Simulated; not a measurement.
System: rock-salt SrS. Method: Hartree–Fock (plane waves, PAW).

Run with plane-wave cutoff 460 eV, 8×8×8 k mesh, Fermi–Dirac smearing 0.01 eV, scalar-relativistic PAW data made under PBE.

The cell is scaled about its equilibrium volume:

```csv
V (Å³/atom),P (GPa),direct gap at Γ (eV),smallest gap on the k mesh (eV)
28.494,2.65,10.853,9.711
29.243,1.23,10.666,9.740
29.587,0.64,10.583,9.752
29.993,-0.02,10.488,9.764
30.743,-1.11,10.318,9.783
31.493,-2.07,10.155,9.797
```

The fundamental gap (9.76 eV at the equilibrium volume, on the SCF mesh) lies elsewhere than Γ–Γ.

Spin–orbit coupling is not included.
